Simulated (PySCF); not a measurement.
# BH3F− (SMILES [BH3-]F) at CCSDTQ/STO-6G

Aim: the energy change on altering one bond length of BH3F− at CCSDTQ/STO-6G, from 2 runs. 

The results are computed with PySCF 2.14.0.

11 further runs of the same task are left out: 3 that didn't finish, 8 set aside as unsound or not needed.

**1. Starting point**

BH3F−: 5 atoms, total charge -1, spin state singlet. SMILES: `[BH3-]F`. The coordinates come from a GFN2-xTB relaxation.

Bond lengths: B1–F2 1.447 Å, B1–H3 1.227 Å, B1–H4 1.228 Å, B1–H5 1.228 Å. Angles: F2–B1–H3 108.4°, F2–B1–H4 108.4°, F2–B1–H5 108.4°, H3–B1–H4 110.7°, H3–B1–H5 110.5°, H4–B1–H5 110.5°.

**2. The energy at CCSDTQ/STO-6G**

The input, run.py:

```python
from pyscf import gto, cc

mol = gto.M(
    atom='''
B     -0.035750     0.029280    -0.033890
F      0.855550    -0.717910     0.826970
H     -1.067340     0.264210     0.588100
H     -0.274560    -0.651290    -1.027540
H      0.522090     1.075700    -0.353640
''',
    max_memory=1860,
    verbose=3,
    basis='sto-6g',
    spin=0,
    charge=-1,
)

myscf = mol.RHF()
myscf.conv_tol = 1e-10
myscf.kernel()
if not myscf.converged:
    myscf = myscf.newton().run(myscf.mo_coeff, myscf.mo_occ)

mycc = cc.CCSDTQ(myscf, frozen=2)
mycc.kernel()
etot = mycc.e_tot
print(f'total energy: {etot:.8f} hartree')
```

Command:

```
OMP_NUM_THREADS=1 python run.py
```

The program printed:

```text
converged SCF energy = -125.235840743148
_make_eris_incore_RCCSDTQ
RCCSDTQ converged
E(RCCSDTQ) = -125.3121617573948   E_corr = -0.07632101424726476
E_corr(same-spin) = -0.00388011835699476
E_corr(oppo-spin) = -0.07244089589027
total energy: -125.31216176 hartree
```

Run time: 5.4 s. Hardware: 1 thread of Arm Neoverse V1, shared host; peak memory 0.13 GiB.

**3. The distorted shape**

The input, mol.xyz:

```xyz
5

B     -0.147312    -0.179993     0.030057
F      0.743988    -0.927183     0.890917
H     -1.178902     0.054937     0.652047
H     -0.386122    -0.860563    -0.963593
H      0.522090     1.075700    -0.353640
```

The input, run.py:

```python
from pyscf import gto, scf, cc

molecule = gto.M(
    atom='mol.xyz',
    basis='sto-6g',
    verbose=4,
    charge=-1,
    max_memory=1860,
    spin=0,
)

hf = scf.RHF(molecule)
hf.conv_tol = 1e-10
hf.kernel()
if not hf.converged:
    hf = hf.newton().run(hf.mo_coeff, hf.mo_occ)

mycc = cc.CCSDTQ(hf, frozen=2)
mycc.kernel()
etot = mycc.e_tot
print('Final energy', etot)
```

Command:

```
OMP_NUM_THREADS=1 python run.py
```

The program printed:

```text
PySCF version 2.14.0

[INPUT] num. atoms = 5
[INPUT] num. electrons = 18
[INPUT] charge = -1
[INPUT] spin (= nelec alpha-beta = 2S) = 0
[INPUT] symmetry False subgroup None
[INPUT] Mole.unit = angstrom
[INPUT] Symbol           X                Y                Z      unit          X                Y                Z       unit  Magmom
[INPUT]  1 B     -0.147312000000  -0.179993000000   0.030057000000 AA   -0.278379334862  -0.340137474339   0.056799498126 Bohr   0.0
[INPUT]  2 F      0.743988000000  -0.927183000000   0.890917000000 AA    1.405933559963  -1.752121937353   1.683589129719 Bohr   0.0
[INPUT]  3 H     -1.178902000000   0.054937000000   0.652047000000 AA   -2.227801907702   0.103815884105   1.232190250344 Bohr   0.0
[INPUT]  4 H     -0.386122000000  -0.860563000000  -0.963593000000 AA   -0.729664830669  -1.626228382934  -1.820926865548 Bohr   0.0
[INPUT]  5 H      0.522090000000   1.075700000000  -0.353640000000 AA    0.986607112374   2.032778392195  -0.668282746691 Bohr   0.0

nuclear repulsion = 29.6960860162314
number of shells = 9
number of NR pGTOs = 78
number of NR cGTOs = 13
basis = sto-6g
ecp = {}

******** <class 'pyscf.scf.hf.RHF'> ********
method = RHF
initial guess = minao
damping factor = 0
level_shift factor = 0
DIIS = <class 'pyscf.scf.diis.CDIIS'>
diis_start_cycle = 1
diis_space = 8
diis_damp = 0
SCF conv_tol = 1e-10
SCF conv_tol_grad = None
SCF max_cycles = 50
direct_scf = True
direct_scf_tol = 1e-13
Set gradient conv threshold to 1e-05
Initial guess from minao.
init E= -124.90788118641
  HOMO = -0.269109040466577  LUMO = 0.414417331921028  gap/eV = 18.59970
cycle= 1 E= -125.154472344109  delta_E= -0.247  |g|= 0.32  |ddm|= 2.13
  HOMO = 0.0326033464536883  LUMO = 0.838498856392411  gap/eV = 21.92953
cycle= 2 E= -125.203437555886  delta_E= -0.049  |g|= 0.0609  |ddm|= 0.545
  HOMO = -0.0227535845503684  LUMO = 0.862064915006643  gap/eV = 24.07714
cycle= 3 E= -125.205349571411  delta_E= -0.00191  |g|= 0.0162  |ddm|= 0.105
  HOMO = -0.0253714792751145  LUMO = 0.858541730810998  gap/eV = 24.05250
cycle= 4 E= -125.205519316754  delta_E= -0.00017  |g|= 0.00285  |ddm|= 0.037
  HOMO = -0.0250863042450762  LUMO = 0.859828644493672  gap/eV = 24.07976
cycle= 5 E= -125.205524669938  delta_E= -5.35e-06  |g|= 0.000543  |ddm|= 0.00687
  HOMO = -0.0252261361733761  LUMO = 0.859804320117541  gap/eV = 24.08291
cycle= 6 E= -125.205524853299  delta_E= -1.83e-07  |g|= 2.06e-05  |ddm|= 0.00135
  HOMO = -0.0252310794473414  LUMO = 0.859800930476229  gap/eV = 24.08295
cycle= 7 E= -125.205524853526  delta_E= -2.27e-10  |g|= 3.5e-06  |ddm|= 4.23e-05
  HOMO = -0.0252311182253526  LUMO = 0.859801000381393  gap/eV = 24.08295
cycle= 8 E= -125.205524853534  delta_E= -8.13e-12  |g|= 8.26e-07  |ddm|= 7.96e-06
  HOMO = -0.0252311325385033  LUMO = 0.859800988851768  gap/eV = 24.08295
Extra cycle  E= -125.205524853535  delta_E= -4.55e-13  |g|= 3.72e-07  |ddm|= 1.52e-06
converged SCF energy = -125.205524853535

******** <class 'pyscf.cc.rccsdtq.RCCSDTQ'> ********
RCCSDTQ nocc = 7, nmo = 11
Allocating only the i<=j<=k<=l part of the T4 amplitude in memory
frozen orbitals 2
max_cycle = 50
conv_tol = 1e-07
conv_tol_normt = 1e-06
diis with the T4 amplitude
diis_space = 6
diis_start_cycle = 0
diis_start_energy_diff = 1e+09
einsum_backend: numpy
_make_eris_incore_RCCSDTQ
blksize  4
Approximate memory usage estimate
    T4 memory                 420 KB
    R4 memory                 420 KB
    Symmetrized T4 memory     336 KB
    ERIs memory               114 KB
    T1-ERIs memory            114 KB
    Intermediates memory      196 KB
Init t2, MP2 energy = -125.265418808959  E_corr(MP2) -0.059893955425
Init E_corr(RCCSDTQ) = -0.0598939554246815
cycle =  1  E_corr(RCCSDTQ) = -0.074515335053  dE = -1.462137962801e-02  norm(d tamps) = 5.41120255e-02
cycle =  2  E_corr(RCCSDTQ) = -0.081214437173  dE = -6.699102120133e-03  norm(d tamps) = 2.15989833e-02
cycle =  3  E_corr(RCCSDTQ) = -0.083230309688  dE = -2.015872514971e-03  norm(d tamps) = 1.02712423e-02
cycle =  4  E_corr(RCCSDTQ) = -0.084695872025  dE = -1.465562336903e-03  norm(d tamps) = 6.24675449e-03
cycle =  5  E_corr(RCCSDTQ) = -0.084728162405  dE = -3.229038001376e-05  norm(d tamps) = 1.13286840e-03
cycle =  6  E_corr(RCCSDTQ) = -0.084724479131  dE =  3.683273561580e-06  norm(d tamps) = 5.39419997e-04
cycle =  7  E_corr(RCCSDTQ) = -0.084725328252  dE = -8.491205062966e-07  norm(d tamps) = 1.20025923e-04
cycle =  8  E_corr(RCCSDTQ) = -0.084725594793  dE = -2.665410055447e-07  norm(d tamps) = 4.23179227e-05
cycle =  9  E_corr(RCCSDTQ) = -0.084725150040  dE =  4.447524759588e-07  norm(d tamps) = 1.82936761e-05
cycle = 10  E_corr(RCCSDTQ) = -0.084725373946  dE = -2.239062068532e-07  norm(d tamps) = 7.92237852e-06
cycle = 11  E_corr(RCCSDTQ) = -0.084725431768  dE = -5.782129157417e-08  norm(d tamps) = 1.98493240e-06
cycle = 12  E_corr(RCCSDTQ) = -0.084725440857  dE = -9.089043101485e-09  norm(d tamps) = 1.02239525e-06
cycle = 13  E_corr(RCCSDTQ) = -0.084725469363  dE = -2.850631707074e-08  norm(d tamps) = 4.45208715e-07
RCCSDTQ converged
E(RCCSDTQ) = -125.2902503228977   E_corr = -0.0847254693630415
E_corr(same-spin) = -0.00454782399495195
E_corr(oppo-spin) = -0.0801776453680896
Final energy -125.29025032289769
```

Wall time 6 s (1 thread of Arm Neoverse V1, shared host); peak memory 0.11 GiB.

**4. Summary of results**

At CCSDTQ/STO-6G, 2 core orbitals frozen:

| quantity | value |
| --- | --- |
| first shape: total energy | -125.31216 Eh |
| first shape: HOMO energy (Hartree–Fock orbitals) | -1.05 eV |
| first shape: LUMO energy (Hartree–Fock orbitals) | 26.30 eV |
| first shape: HOMO–LUMO gap (to an unbound level, set by the basis) | 27.35 eV |
| first shape: correlation energy (2 core orbitals frozen) | -76.3 mEh |
| first shape: T1 diagnostic | 0.006 |
| distorted shape: total energy | -125.29025 Eh |
| distorted shape: HOMO energy (Hartree–Fock orbitals) | -0.69 eV |
| distorted shape: LUMO energy (Hartree–Fock orbitals) | 23.40 eV |
| distorted shape: HOMO–LUMO gap (to an unbound level, set by the basis) | 24.08 eV |
| distorted shape: correlation energy (2 core orbitals frozen) | -84.7 mEh |
| distorted shape: T1 diagnostic | 0.007 |
| energy change with the B1–H5 bond stretched from 1.228 to 1.474 Å | 0.596 eV |

With the B1–H5 bond stretched from 1.228 to 1.474 Å the energy rises by 0.60 eV (57.5 kJ/mol). The first shape isn't relaxed at this level, so the change isn't measured from a minimum. The minimal basis adds a large error of its own. Mulliken charges (first shape) of the mean-field density run from -0.37 on F2 to +0.07 on B1; they depend strongly on the basis. Mulliken charges (distorted shape) of the mean-field density run from -0.36 on F2 to +0.11 on B1.
